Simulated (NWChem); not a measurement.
# [CHO3]− (SMILES O=C([O-])O): levels of theory compared

Aim: a comparison of 6 runs (HF/6-311G**, HF/pcseg-2, B3LYP/6-31G*, TPSSh/cc-pVDZ, PBE0/6-311+G**) of [CHO3]−. 

Program for the calculation: NWChem 7.3.0.

## (1) The structure to begin with

[CHO3]− has 5 atoms, charge -1, and is taken as a singlet. As SMILES, `O=C([O-])O`. Geometry: relaxed at PBE0-D4/def2-TZVPD. This is one conformer, not always the lowest.

Bond lengths: O1–C2 1.247 Å, C2–O3 1.231 Å, C2–O4 1.429 Å, O4–H5 0.962 Å. Angles: O1–C2–O3 132.2°, O1–C2–O4 113.6°, O3–C2–O4 114.3°, C2–O4–H5 101.8°.

## (2) Energy and forces at HF/6-311G(d,p) (run 1)

cho3.nw reads:

```
start cho3
memory total 2200 mb
charge -1

geometry noautosym nocenter noautoz
  O     0.160900   -1.120800   -0.668400
  C     0.199300   -0.303100    0.271800
  O     0.625100   -0.387700    1.423300
  O    -0.358100    0.971500   -0.056000
  H    -0.627200    0.840200   -0.970600
end

basis "ao basis" spherical bse
  * library 6-311G**
end

scf
  thresh 1e-08
  maxiter 80
end

task scf gradient
```

Run with:

```
$ nwchem cho3.nw > cho3.out
```

The log of the run:

```text
[...]
  functions       =    78
[...]
  wavefunction    = RHF
[...]
         Total SCF energy =   -263.156322507673
      One-electron energy =   -596.249194514123
      Two-electron energy =    219.597329774962
 Nuclear repulsion energy =    113.495542231488
        Time for solution =      6.9s
[...]
                         RHF ENERGY GRADIENTS
    atom               coordinates                        gradient
                 x          y          z           x          y          z
   1 O       0.304057  -2.118005  -1.263093   -0.000175  -0.022587  -0.023391
   2 C       0.376622  -0.572776   0.513628   -0.003926   0.006313  -0.005036
   3 O       1.181268  -0.732647   2.689647    0.011179  -0.002325   0.030139
   4 O      -0.676711   1.835869  -0.105825   -0.001127   0.023976   0.021013
   5 H      -1.185236   1.587748  -1.834168   -0.005951  -0.005376  -0.022725
[...]
```

It took 9.3 s on 1 thread of Intel Xeon Platinum 8375C at 2.90GHz (Ice Lake), shared host; peak memory 0.1 GiB.

## (3) Energy and gradient at HF/pcseg-2 (run 2)

cho3.xyz reads:

```xyz
5

O      0.160900    -1.120800    -0.668400
C      0.199300    -0.303100     0.271800
O      0.625100    -0.387700     1.423300
O     -0.358100     0.971500    -0.056000
H     -0.627200     0.840200    -0.970600
```

cho3.nw reads:

```
start cho3
memory 2200 mb
charge -1

geometry noautosym nocenter noautoz
  load cho3.xyz
end

basis spherical bse
  * library pcseg-2
end

scf
  nopen 0
  rhf
  thresh 1e-08
  maxiter 80
  print medium
end

task scf gradient
```

Run with:

```
$ nwchem cho3.nw > cho3.out
```

The log of the run:

```text
[...]
  functions       =   134
[...]
  wavefunction    = RHF
[...]
         Total SCF energy =   -263.196776890115
      One-electron energy =   -595.815573963231
      Two-electron energy =    219.123254841627
 Nuclear repulsion energy =    113.495542231488
        Time for solution =     49.6s
[...]
                         RHF ENERGY GRADIENTS
    atom               coordinates                        gradient
                 x          y          z           x          y          z
   1 O       0.304057  -2.118005  -1.263093   -0.000799  -0.021131  -0.023728
   2 C       0.376622  -0.572776   0.513628   -0.002005   0.001078  -0.004762
   3 O       1.181268  -0.732647   2.689647    0.010880  -0.001148   0.030462
   4 O      -0.676711   1.835869  -0.105825   -0.002144   0.027571   0.021703
   5 H      -1.185236   1.587748  -1.834168   -0.005932  -0.006370  -0.023675
[...]
```

Run time: 62 s. Hardware: 1 thread of Intel Xeon Platinum 8375C at 2.90GHz (Ice Lake), shared host; peak memory 0.12 GiB.

Runs 3 to 4 aren't shown in full; the table further down has their settings and results.

## (4) Energy and forces at B3LYP/6-31G(d) (Cartesian functions) (run 5)

run.xyz reads:

```xyz
5
CHO3
O      0.160900    -1.120800    -0.668400
C      0.199300    -0.303100     0.271800
O      0.625100    -0.387700     1.423300
O     -0.358100     0.971500    -0.056000
H     -0.627200     0.840200    -0.970600
```

run.nw reads:

```
START run
TITLE "CHO3"
memory 2200 mb
charge -1

GEOMETRY noautosym nocenter noautoz
   load run.xyz
END

BASIS "ao basis" cartesian
   * library 6-31G*
END

DFT
   xc b3lyp
   grid xfine
   convergence energy 1e-08
   maxiter 100
   mulliken
END

TASK dft gradient
```

Run with:

```
$ nwchem run.nw > run.out
```

The log of the run:

```text
[...]
          Wavefunction type:  closed shell.
          No. of atoms     :     5
          No. of electrons :    32
[...]
          Charge           :    -1
          Spin multiplicity:     1
[...]
          AO basis - number of functions:    62
[...]
              XC Information
              --------------
                         B3LYP Method XC Potential
                     Hartree-Fock (Exact) Exchange  0.200
                        Slater Exchange Functional  0.800 local
                    Becke 1988 Exchange Functional  0.720 non-local
              Lee-Yang-Parr Correlation Functional  0.810
                  VWN I RPA Correlation Functional  0.190 local
[...]
 d= 0,ls=0.0,diis     1   -264.2243629058 -3.78D+02  2.83D-02  1.75D+00     1.3
[...]
 d= 0,ls=0.0,diis    10   -264.4250156239 -6.07D-09  9.66D-07  8.05D-09    11.4
         Total DFT energy =     -264.425015623875
      One electron energy =     -596.809655415822
           Coulomb energy =      250.787126438920
    Exchange-Corr. energy =      -31.898028878462
 Nuclear repulsion energy =      113.495542231488
[...]
      Total Density - Mulliken Population Analysis
     ---------------------------------------------
    Atom       Charge   Shell Charges
 -----------   ------   -------------------------------------------------------
    1 O    8     8.65   1.99  0.88  2.90  1.03  1.87 -0.02
    2 C    6     5.39   1.99  0.72  1.90  0.17  0.51  0.10
    3 O    8     8.62   1.99  0.88  2.91  1.02  1.83 -0.01
    4 O    8     8.66   1.99  0.90  2.92  0.97  1.85  0.02
    5 H    1     0.67   0.49  0.18
[...]
  wavefunction    = closed shell
                         DFT ENERGY GRADIENTS
    atom               coordinates                        gradient
                 x          y          z           x          y          z
   1 O       0.304057  -2.118005  -1.263093    0.001040   0.009320   0.012472
   2 C       0.376622  -0.572776   0.513628    0.000134   0.001852   0.002245
   3 O       1.181268  -0.732647   2.689647   -0.005833   0.000085  -0.016852
   4 O      -0.676711   1.835869  -0.105825    0.002869  -0.013511  -0.005357
   5 H      -1.185236   1.587748  -1.834168    0.001791   0.002254   0.007491
[...]
```

Wall time 14 s (1 thread of Intel Xeon Platinum 8375C at 2.90GHz (Ice Lake), shared host); peak memory 0.13 GiB.

## (5) Energy and gradient at PBE0/6-311+G(d,p) (run 6)

run.py reads:

```python
from ase import Atoms
from ase.calculators.nwchem import NWChem

atoms = Atoms(['O', 'C', 'O', 'O', 'H'], positions=[
    [0.160900, -1.120800, -0.668400],
    [0.199300, -0.303100, 0.271800],
    [0.625100, -0.387700, 1.423300],
    [-0.358100, 0.971500, -0.056000],
    [-0.627200, 0.840200, -0.970600],
])

calc = NWChem(
    label='a',
    theory='dft',
    memory='2200 mb',
    basis='6-311+G**',
    basispar='spherical bse',
    charge=-1,
    dft={'xc': 'pbe0', 'mult': '1', 'grid': 'fine', 'convergence': 'energy 1e-08', 'iterations': '100', 'mulliken': None},
)
atoms.calc = calc

forces = atoms.get_forces()
print(f"energy = {atoms.get_potential_energy():.6f} eV")
print("forces (eV/A):")
for s, f in zip(atoms.symbols, forces):
    print(f"{s:2s} {f[0]:10.5f} {f[1]:10.5f} {f[2]:10.5f}")
print("dipole (e A):", atoms.get_dipole_moment().round(4))
```

Run with:

```
$ export ASE_NWCHEM_COMMAND="nwchem PREFIX.nwi > PREFIX.nwo"
$ python run.py
```

The log of the run:

```text
energy = -7191.023331 eV
forces (eV/A):
O    -0.01707   -0.04937   -0.09991
C     0.04628   -0.04937    0.08557
O     0.01980    0.01095    0.06803
O    -0.06160    0.05255   -0.12562
H     0.01260    0.03522    0.07189
dipole (e A): [-0.3901  0.5296 -0.5965]
```

The calculator wrote a.nwi:

```
title "a"

permanent_dir a

scratch_dir a

start a

geometry units angstrom nocenter noautosym noautoz
  O  1.6089999999999999e-01 -1.1208000000000000e+00 -6.6839999999999999e-01
  C  1.9930000000000000e-01 -3.0309999999999998e-01 2.7179999999999999e-01
  O  6.2509999999999999e-01 -3.8769999999999999e-01 1.4233000000000000e+00
  O  -3.5809999999999997e-01 9.7150000000000003e-01 -5.6000000000000001e-02
  H  -6.2719999999999998e-01 8.4019999999999995e-01 -9.7060000000000002e-01
end

charge -1

memory 2200 mb

basis spherical bse noprint
   * library 6-311+G**
end

dft
  xc pbe0
  mult 1
  grid fine
  convergence energy 1e-08
  iterations 100
  mulliken
end

task dft gradient
```

a.nwo:

```text
Northwest Computational Chemistry Package (NWChem) 7.3.0
             --------------------------------------------------------

           Job information
           ---------------

    nwchem branch   = 7.3.0
    use scalapack   = T
    input           = a.nwi
    prefix          = a.
    data base       = a/a.db
    status          = startup
    nproc           =        1

           Memory information
           ------------------

    heap     =     72089598 doubles =      550.0 Mbytes
    stack    =     72089595 doubles =      550.0 Mbytes
    global   =    144179200 doubles =     1100.0 Mbytes (distinct from heap & stack)
    total    =    288358393 doubles =     2200.0 Mbytes
    verify   = yes
    hardfail = no

           Directory information
           ---------------------

  0 permanent = a
  0 scratch   = a

                                NWChem Input Module
                                -------------------

                                         a
                                         -

[... 84 lines left out ...]
  convergence criterion.
[... 17 lines left out ...]
          Convergence on gradient requested:  5.00D-04
[... 25 lines left out ...]
          Convergence aids based upon iterative change in
[... 30 lines left out ...]
 1-e energy   =    -604.389998
[... 42 lines left out ...]
         Total DFT energy =     -264.265235300587
[... 2 lines left out ...]
    Exchange-Corr. energy =      -31.553429806419
[... 725 lines left out ...]
          Convergence on energy requested:  1.00D-08
[... 23 lines left out ...]
          Spatial weights used:  Erf1
[... 4 lines left out ...]
          total energy or number of iterations.
[... 18 lines left out ...]
                            NWChem DFT Gradient Module
                            --------------------------

                                         a

  charge          =  -1.00
  wavefunction    = closed shell

                         DFT ENERGY GRADIENTS

    atom               coordinates                        gradient
                 x          y          z           x          y          z
   1 O       0.304057  -2.118005  -1.263093    0.000332   0.000960   0.001943
   2 C       0.376622  -0.572776   0.513628   -0.000900   0.000960  -0.001664
   3 O       1.181268  -0.732647   2.689647   -0.000385  -0.000213  -0.001323
   4 O      -0.676711   1.835869  -0.105825    0.001198  -0.001022   0.002443
   5 H      -1.185236   1.587748  -1.834168   -0.000245  -0.000685  -0.001398

                 ----------------------------------------
                 |  Time  |  1-e(secs)   |  2-e(secs)   |
                 ----------------------------------------
                 |  CPU   |       0.01   |       2.37   |
                 ----------------------------------------
                 |  WALL  |       0.01   |       2.37   |
                 ----------------------------------------

 Task  times  cpu:       14.8s     wall:       14.8s
 Total times  cpu:       14.9s     wall:       14.9s
```

It took 16 s on 1 thread of Intel Xeon Platinum 8375C at 2.90GHz (Ice Lake), shared host; peak memory 0.11 GiB.

## (6) The series

```csv
run,level,iteration cap,module,integration grid,energy (Eh),HOMO energy (eV),LUMO energy (eV),HOMO–LUMO gap (eV),wall time
1,HF/6-311G**,80,scf,–,-263.156323,-5.15,9.42,14.57,9.3 s
2,HF/pcseg-2,80,scf,–,-263.196777,-5.66,7.37,13.04,62 s
3,B3LYP/6-31G* (spherical functions),100,dft,xfine,-264.419543,0.07,8.04,7.96,14 s
4,TPSSh/cc-pVDZ,100,dft,xfine,-264.449220,–,–,–,26 s
5,B3LYP/6-31G* (Cartesian functions),100,dft,xfine,-264.425016,0.04,7.99,7.95,14 s
6,PBE0/6-311+G**,100,dft,fine,-264.265235,-1.50,4.62,6.12,16 s
```

## (7) Results

| quantity | value |
| --- | --- |
| run 6: total energy | -264.26524 Eh |
| run 6: HOMO energy | -1.50 eV |
| run 6: LUMO energy | 4.62 eV |
| run 6: HOMO–LUMO gap (to an unbound level, set by the basis) | 6.12 eV |
| run 6: largest force on an atom | 0.149 eV/Å |

In words: Over runs 1, 2, 3, 5, 6 the HOMO–LUMO gap runs from 6.12 eV (PBE0/6-311+G**) to 14.57 eV (HF/6-311G**). The two ends differ in method and basis. The empty levels of an anion lie above zero and hang on the basis. Totals of different functionals can't be ranked against each other. In runs 3, 5 the HOMO lies above zero, so the outermost electron may be held by the basis alone. All runs together took 2.3 min, the longest 62 s.
